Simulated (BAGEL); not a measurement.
**[C4H5]+ (SMILES C[c+]1cc1) at RI-MP2/6-311+G(d,p) (density fitting with qzvpp-jkfit)**

What is the energy change on altering one bond length of [C4H5]+ at RI-MP2/6-311+G** (density fitting with qzvpp-jkfit)? 

The results are computed with BAGEL 1.2.2.

### 1 The structure to begin with

[C4H5]+: 9 atoms, total charge +1, spin state singlet. SMILES: `C[c+]1cc1`. Geometry: relaxed at GFN2-xTB.

Bond lengths: C1–C2 1.424 Å, C2–C3 1.394 Å, C2–C4 1.394 Å, C3–C4 1.364 Å, C1–H5 1.098 Å, C1–H6 1.091 Å, C1–H7 1.091 Å, C3–H8 1.069 Å, C4–H9 1.069 Å. Some angles: C1–C2–C3 150.7°, C1–C2–C4 150.7°, C3–C2–C4 58.6°, C2–C3–C4 60.7°, C2–C4–C3 60.7°, C2–C1–H5 107.7°, C2–C1–H6 111.9°, C2–C1–H7 112.0°, C2–C3–H8 150.3°, C4–C3–H8 149.0°.

### 2 A single-point energy at RI-MP2/6-311+G(d,p) (density fitting with qzvpp-jkfit)

calc.json reads:

```json
{ "bagel" : [

{
  "title" : "molecule",
  "basis" : "6-311+gss.json",
  "df_basis" : "qzvpp-jkfit",
  "angstrom" : true,
  "geometry" : [
    { "atom" : "C", "xyz" : [       0.287760,       1.056530,      -0.748320 ] },
    { "atom" : "C", "xyz" : [      -0.012710,      -0.072660,       0.066140 ] },
    { "atom" : "C", "xyz" : [       0.288920,      -1.353180,       0.528330 ] },
    { "atom" : "C", "xyz" : [      -0.826680,      -0.720820,       0.994510 ] },
    { "atom" : "H", "xyz" : [      -0.218800,       0.916560,      -1.712850 ] },
    { "atom" : "H", "xyz" : [      -0.108220,       1.980620,      -0.324400 ] },
    { "atom" : "H", "xyz" : [       1.354140,       1.132640,      -0.964490 ] },
    { "atom" : "H", "xyz" : [       0.925720,      -2.212240,       0.535820 ] },
    { "atom" : "H", "xyz" : [      -1.690120,      -0.727440,       1.625270 ] }
  ]
},

{ "title" : "hf", "charge" : 1 },

{ "title" : "mp2", "charge" : 1, "ncore" : 4 }

]}
```

The basis set 6-311+G** is read from a file made from the Basis Set Exchange's data (not shown).

Run with:

```
BAGEL_NUM_THREADS=1 BAGEL calc.json > calc.out
```

The log of the run:

```text
* using 1 threads per process

  ===============================================================
  ===============================================================

  *** Geometry ***

  { "atom" : "C", "xyz" : [      0.543788,      1.996552,     -1.414120 ] },
  { "atom" : "C", "xyz" : [     -0.024018,     -0.137308,      0.124986 ] },
  { "atom" : "C", "xyz" : [      0.545980,     -2.557140,      0.998399 ] },
  { "atom" : "C", "xyz" : [     -1.562199,     -1.362152,      1.879352 ] },
  { "atom" : "H", "xyz" : [     -0.413472,      1.732047,     -3.236817 ] },
  { "atom" : "H", "xyz" : [     -0.204506,      3.742829,     -0.613027 ] },
  { "atom" : "H", "xyz" : [      2.558954,      2.140379,     -1.822622 ] },
  { "atom" : "H", "xyz" : [      1.749357,     -4.180528,      1.012553 ] },
  { "atom" : "H", "xyz" : [     -3.193864,     -1.374662,      3.071315 ] },

  Number of auxiliary basis functions:      390

  Since a DF basis is specified, we compute 2- and 3-index integrals:
    o Being stored without compression. Storage requirement is 0.043 GB

  Number of basis functions:      118
  Number of electrons      :       29

    * METHOD: MOLECULE                             0.17

  *** RHF ***

  === Nuclear Repulsion ===
   102.7254451263

      * DIIS with orbital gradients will be used.

  === RHF iteration (6-311+gss.json) ===
      0       -153.93492520          0.01759258           0.04
      1       -154.07856982          0.00711630           0.04
      2       -154.09613283          0.00177792           0.04
      3       -154.09774018          0.00060041           0.04
      4       -154.09789816          0.00009590           0.04
      5       -154.09790585          0.00001551           0.04
      6       -154.09790614          0.00000551           0.04
      7       -154.09790617          0.00000218           0.04
      8       -154.09790618          0.00000077           0.04
      9       -154.09790618          0.00000024           0.04
     10       -154.09790618          0.00000011           0.04
     11       -154.09790618          0.00000002           0.04
     12       -154.09790618          0.00000001           0.04
    * SCF iteration converged.

    * Permanent dipole moment:
           (    0.149173,     0.484880,    -0.309769) a.u.

    * METHOD: HF                                   0.65

  *** RHF ***

  === Nuclear Repulsion ===
   102.7254451263

      * DIIS with orbital gradients will be used.

  === RHF iteration (6-311+gss.json) ===
      0       -154.09790618          0.00000000           0.04
    * SCF iteration converged.

    * Permanent dipole moment:
           (    0.149173,     0.484880,    -0.309769) a.u.

  === DF-MP2 calculation ===

    * freezing 4 orbitals
    * 3-index integral transformation done
    * assembly done

      MP2 correlation energy:   -0.5223383020      0.04

      MP2 total energy:       -154.6202444786

    * METHOD: MP2                                  0.14

  ===============================================================
```

It took 1.1 s on 1 thread of Arm Neoverse V2, shared host; peak memory 0.13 GiB.

### 3 The distorted shape, same level

mp2.json reads:

```json
{ "bagel": [

{
  "title": "molecule",
  "basis": "6-311+gss.json",
  "df_basis": "qzvpp-jkfit",
  "angstrom": true,
  "geometry": [
    { "atom": "C", "xyz": [       0.546786,       1.058516,      -0.937544 ] },
    { "atom": "C", "xyz": [       0.246316,      -0.070674,      -0.123084 ] },
    { "atom": "C", "xyz": [       0.547946,      -1.351194,       0.339106 ] },
    { "atom": "C", "xyz": [      -0.567654,      -0.718834,       0.805286 ] },
    { "atom": "H", "xyz": [       0.040226,       0.918546,      -1.902074 ] },
    { "atom": "H", "xyz": [       0.150806,       1.982606,      -0.513624 ] },
    { "atom": "H", "xyz": [       1.613166,       1.134626,      -1.153714 ] },
    { "atom": "H", "xyz": [       1.184746,      -2.210254,       0.346596 ] },
    { "atom": "H", "xyz": [      -1.690120,      -0.727440,       1.625270 ] }
  ]
},

{
  "title": "hf",
  "charge": 1
},

{
  "title": "mp2",
  "charge": 1,
  "ncore": 4
}

]}
```

The basis set 6-311+G** is read from a file made from the Basis Set Exchange's data (not shown).

Run with:

```
BAGEL_NUM_THREADS=1 BAGEL mp2.json > mp2.out
```

The log of the run:

```text
* using 1 threads per process

  ===============================================================
  ===============================================================

  *** Geometry ***

  { "atom" : "C", "xyz" : [      1.033276,      2.000305,     -1.771701 ] },
  { "atom" : "C", "xyz" : [      0.465470,     -0.133555,     -0.232595 ] },
  { "atom" : "C", "xyz" : [      1.035468,     -2.553387,      0.640817 ] },
  { "atom" : "C", "xyz" : [     -1.072711,     -1.358399,      1.521770 ] },
  { "atom" : "H", "xyz" : [      0.076016,      1.735800,     -3.594399 ] },
  { "atom" : "H", "xyz" : [      0.284982,      3.746582,     -0.970609 ] },
  { "atom" : "H", "xyz" : [      3.048442,      2.144132,     -2.180203 ] },
  { "atom" : "H", "xyz" : [      2.238845,     -4.176775,      0.654972 ] },
  { "atom" : "H", "xyz" : [     -3.193864,     -1.374662,      3.071315 ] },

  Number of auxiliary basis functions:      390

  Since a DF basis is specified, we compute 2- and 3-index integrals:
    o Being stored without compression. Storage requirement is 0.043 GB

  Number of basis functions:      118
  Number of electrons      :       29

    * METHOD: MOLECULE                             0.17

  *** RHF ***

  === Nuclear Repulsion ===
   101.6301973220

      * DIIS with orbital gradients will be used.

  === RHF iteration (6-311+gss.json) ===
      0       -153.87740535          0.01818881           0.04
      1       -154.03012150          0.00798348           0.04
      2       -154.05269045          0.00186158           0.04
      3       -154.05457339          0.00064204           0.04
      4       -154.05476026          0.00010453           0.04
      5       -154.05476912          0.00002146           0.04
      6       -154.05476947          0.00000921           0.04
      7       -154.05476953          0.00000303           0.04
      8       -154.05476954          0.00000099           0.04
      9       -154.05476954          0.00000047           0.04
     10       -154.05476954          0.00000014           0.04
     11       -154.05476954          0.00000005           0.04
     12       -154.05476954          0.00000002           0.04
     13       -154.05476954          0.00000000           0.04
    * SCF iteration converged.

    * Permanent dipole moment:
           (    0.279524,     0.491237,    -0.408944) a.u.

    * METHOD: HF                                   0.70

  *** RHF ***

  === Nuclear Repulsion ===
   101.6301973220

      * DIIS with orbital gradients will be used.

  === RHF iteration (6-311+gss.json) ===
      0       -154.05476954          0.00000000           0.04
    * SCF iteration converged.

    * Permanent dipole moment:
           (    0.279524,     0.491238,    -0.408944) a.u.

  === DF-MP2 calculation ===

    * freezing 4 orbitals
    * 3-index integral transformation done
    * assembly done

      MP2 correlation energy:   -0.5280196474      0.04

      MP2 total energy:       -154.5827891886

    * METHOD: MP2                                  0.14

  ===============================================================
```

It took 1.2 s on 1 thread of Arm Neoverse V2, shared host; peak memory 0.13 GiB.

### 4 Summary of results

Level: RI-MP2/6-311+G** (density fitting with qzvpp-jkfit), 4 core orbitals frozen.

| quantity | value |
| --- | --- |
| first shape: total energy | -154.62024 Eh |
| first shape: correlation energy (4 core orbitals frozen) | -522.3 mEh |
| distorted shape: total energy | -154.58279 Eh |
| distorted shape: correlation energy (4 core orbitals frozen) | -528.0 mEh |
| energy change with the C4–H9 bond stretched from 1.069 to 1.390 Å | 1.019 eV |

**Reading.** With the C4–H9 bond stretched from 1.069 to 1.390 Å the energy rises by 1.02 eV (24 kcal/mol). The first shape isn't relaxed at this level, so the change isn't measured from a minimum.
